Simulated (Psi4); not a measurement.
**UCCSD(T)/def2-TZVPPD run of BH2 (boron dihydride)**

Aim: the vertical ionisation energy of BH2 (boron dihydride) at UCCSD(T)/def2-TZVPPD, from 2 runs. 

Program for the calculation: Psi4 1.11.

1 further run of the same task is left out (set aside as unsound or not needed).

## 1. Starting point

BH2: 3 atoms, total charge 0, spin state doublet. As SMILES, `[BH2]`. The shape is that of a PBE0-D4/def2-TZVP optimisation.

Bond lengths: B1–H2 1.191 Å, B1–H3 1.191 Å. Angles: H2–B1–H3 129.4°.

## 2. The energy at UCCSD(T)/def2-TZVPPD

Input file bh2.xyz:

```xyz
3
BH2
B      0.265070    -0.167660     0.129730
H      0.292070     1.014920     0.270850
H     -0.557150    -0.847260    -0.400590
```

Input file calc.py:

```python
import psi4

psi4.set_memory(2200000000)
psi4.set_num_threads(1)
psi4.core.set_output_file('run.log', False)

with open('bh2.xyz') as f:
    atoms = ''.join(f.readlines()[2:])
molecule = psi4.geometry('0 2\n' + atoms + 'symmetry c1')

options = {'basis': 'def2-TZVPPD', 'reference': 'uhf', 'puream': True, 'e_convergence': 1e-09, 'd_convergence': 1e-08, 'scf_type': 'pk', 'num_frozen_docc': 1, 'maxiter': 100}
psi4.set_options(options)

energy_value = psi4.energy("ccsd(t)", molecule=molecule)
print(f'ccsd(t) energy: {energy_value:.10f} Eh')
for k, v in sorted(psi4.core.scalar_variables().items()):
    print(f'{k:45s} {v:18.10f}')
```

Run with:

```bash
python calc.py
```

run.log:

```text
[...]
  Running in c1 symmetry.
[...]
  Nuclear repulsion =    4.687773207578663
[...]
  Multiplicity = 2
[...]
  Nalpha       = 4
  Nbeta        = 3
[...]
    Number of basis functions: 71
[...]
   @UHF iter   1:   -25.75076185111084   -6.99442e-01   1.27224e-03 ADIIS/DIIS
[...]
   @UHF iter  11:   -25.76082897771249   -1.35358e-12   3.20446e-09 DIIS
[...]
   @S^2 Observed:                7.538533542E-01
[...]
    Orbital Energies [Eh]
    ---------------------
    Alpha Occupied:
       1A     -7.643588     2A     -0.698758     3A     -0.525779
       4A     -0.347812
    Alpha Virtual:
       5A      0.042495     6A      0.051087     7A      0.136827
       8A      0.149463     9A      0.161740    10A      0.164556
      11A      0.170910    12A      0.181002    13A      0.184037
      14A      0.249894    15A      0.255740    16A      0.319152
      17A      0.339919    18A      0.357551    19A      0.374204
      20A      0.379176    21A      0.395110    22A      0.476719
      23A      0.490624    24A      0.607890    25A      0.636059
[...]
  @UHF Final Energy:   -25.76082897771249
   => Energetics <=
    Nuclear Repulsion Energy =              4.6877732075786627
    One-Electron Energy =                 -42.8960210277397067
    Two-Electron Energy =                  12.4474188424485490
    Total Energy =                        -25.7608289777124924
  UHF NO Occupations:
  HONO-2 :    2  A 1.9996306
  HONO-1 :    3  A 1.9984422
[...]
 Multipole Moments:
 ------------------------------------------------------------------------------------
     Multipole            Electronic (a.u.)      Nuclear  (a.u.)        Total (a.u.)
 ------------------------------------------------------------------------------------
 L = 1.  Multiply by 2.5417464519 to convert [e a0] to [Debye]
 Dipole X            :          0.6055142           -0.7658046           -0.1602904
 Dipole Y            :         -0.3459732            0.4375592            0.0915860
 Dipole Z            :          0.0000002           -0.0000000            0.0000002
 Magnitude           :                                                    0.1846104
[...]
      * MP2 total energy                      =  -25.843239076629938
[...]
      * CCSD total energy                     =  -25.861780387716099
[...]
      * CCSD(T) total energy                     =  -25.863737538638517
```

Wall time 65 s (1 thread of Intel Xeon at 2.50GHz (Skylake/Cascade Lake), shared host); peak memory 0.52 GiB.

## 3. The singlet cation, same level

Input file input.in:

```
memory 2.2 GB

molecule mol {
  1 1
  B
  H 1 1.191276
  H 1 1.191277 2 129.39731
  symmetry c1
}

set {
  basis def2-TZVPPD
  reference rhf
  puream true
  e_convergence 1e-09
  d_convergence 1e-08
  scf_type pk
  num_frozen_docc 1
}

E = energy('ccsd(t)')
```

Run with:

```bash
psi4 input.in input.out -n 1
```

input.out:

```text
[...]
  Running in c1 symmetry.
[...]
  Nuclear repulsion =    4.687774114659945
[...]
  Multiplicity = 1
[...]
  Nalpha       = 3
  Nbeta        = 3
[...]
    Number of basis functions: 71
[...]
   @RHF iter   1:   -25.40216746612991   -3.50848e-01   2.81121e-03 ADIIS/DIIS
[...]
   @RHF iter   8:   -25.44466776152147   -5.74119e-12   2.01947e-09 DIIS
[...]
    Orbital Energies [Eh]
    ---------------------
    Doubly Occupied:
       1A     -8.066251     2A     -1.005979     3A     -0.862251
    Virtual:
       4A     -0.286541     5A     -0.241920     6A     -0.110094
       7A     -0.047395     8A     -0.042034     9A     -0.029238
      10A     -0.015474    11A     -0.013342    12A     -0.007949
      13A     -0.006425    14A      0.015661    15A      0.056449
      16A      0.103807    17A      0.129857    18A      0.158983
      19A      0.168818    20A      0.176783    21A      0.184231
      22A      0.243337    23A      0.267365    24A      0.355446
      25A      0.378020    26A      0.386617    27A      0.421372
[...]
  @RHF Final Energy:   -25.44466776152147
   => Energetics <=
    Nuclear Repulsion Energy =              4.6877741146599448
    One-Electron Energy =                 -40.3959226426384959
    Two-Electron Energy =                  10.2634807664570875
    Total Energy =                        -25.4446677615214654
[...]
 Multipole Moments:
 ------------------------------------------------------------------------------------
     Multipole            Electronic (a.u.)      Nuclear  (a.u.)        Total (a.u.)
 ------------------------------------------------------------------------------------
 L = 1.  Multiply by 2.5417464519 to convert [e a0] to [Debye]
 Dipole X            :          1.0403545           -0.7973874            0.2429672
 Dipole Y            :          0.4918025           -0.3769453            0.1148572
 Dipole Z            :          0.0000000            0.0000000            0.0000000
 Magnitude           :                                                    0.2687475
[...]
      * MP2 total energy                      =  -25.514986492143382
[...]
      * CCSD total energy                     =  -25.532650208721744
[...]
      * CCSD(T) total energy                  =  -25.533680125318121
[...]
```

Run time: 53 s. Hardware: 1 thread of Intel Xeon at 2.50GHz (Skylake/Cascade Lake), shared host; peak memory 0.52 GiB.

## 4. Summary of results

Level: UCCSD(T)/def2-TZVPPD, 1 core orbital frozen.

| quantity | value |
| --- | --- |
| doublet BH2: total energy | -25.86374 Eh |
| doublet BH2: HOMO energy (Hartree–Fock orbitals) (highest over α and β) | -9.46 eV |
| doublet BH2: LUMO energy (Hartree–Fock orbitals) (lowest over α and β) | 1.16 eV |
| doublet BH2: correlation energy (1 core orbital frozen) | -102.9 mEh |
| doublet BH2: (T) correction | -1.96 mEh |
| doublet BH2: ⟨S²⟩ of the reference determinant | 0.754 |
| doublet BH2: T1 diagnostic | 0.014 |
| singlet cation: total energy | -25.53368 Eh |
| singlet cation: HOMO energy (Hartree–Fock orbitals) | -23.46 eV |
| singlet cation: LUMO energy (Hartree–Fock orbitals) | -7.80 eV |
| singlet cation: HOMO–LUMO gap (Hartree–Fock orbitals) | 15.67 eV |
| singlet cation: correlation energy (1 core orbital frozen) | -89.0 mEh |
| singlet cation: (T) correction | -1.03 mEh |
| singlet cation: T1 diagnostic | 0.008 |
| vertical ionisation energy (to the singlet cation) | 8.981 eV |

**Reading.** The vertical ionisation energy comes to 8.98 eV (867 kJ/mol). The triples (doublet BH2) make up 1.9 % of the correlation energy. The triples (singlet cation) make up 1.2 % of the correlation energy.
